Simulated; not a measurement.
## Loss of HCl: C4H9ClO → C4H8O + HCl

Species: C4H9ClO `CCOCCCl`, singlet; C4H8O (ethyl vinyl ether) `C=COCC`, singlet; HCl (hydrogen chloride), singlet. 

Shapes, held fixed at every level: PBE0-D4/def2-TZVP. Flexible molecules stand in one conformer, not always the lowest. Programs: an electronic-structure code. The zero-point and thermal change to 298 K, harmonic and unscaled (PBE0-D4/def2-TZVP), is -16.3 kJ/mol.

```tsv
level	kind	ΔH(298 K) (kJ/mol)	less CCSD(T)/CBS estimate
HF/def2-SVP	Hartree–Fock	+30.6	-8.7
r2SCAN-D4/def2-TZVPP	meta-GGA	+39.2	-0.1
PBE0-D4/def2-TZVPP	global hybrid	+49.2	+9.9
wB97M-V/def2-TZVPP	range-separated hybrid	+40.7	+1.4
wB97X-V/def2-TZVPP	range-separated hybrid	+50.5	+11.2
MP2/def2-TZVPP	perturbation theory	+42.3	+3.0
CCSD/def2-SVP	coupled cluster or CI	+37.4	-1.9
CCSD(T)/CBS estimate	coupled cluster or CI	+39.3	0.0
```

The highest level, CCSD(T)/CBS estimate, gives ΔH(298 K) = +39.3 kJ/mol; the levels span +30.6 to +50.5. The column of differences is taken from that level and isn't an error. No measured value is set beside it here. The CBS estimate extrapolates MP2 from def2-TZVPP and def2-QZVPP and adds CCSD(T) − MP2 in the triple-zeta set, cores frozen.

Cost: 21 of the runs behind this (inputs of 2 to 15 atoms) needed 0.1 s to 3.4 min of wall time each (median 3.1 s), on 2 to 4 threads of AMD EPYC 7R13 or Arm Neoverse V1 (where recorded), plus one NVIDIA H100 GPU for 7 of the runs. Some hosts and some GPUs were shared with other jobs. The program was a development build.
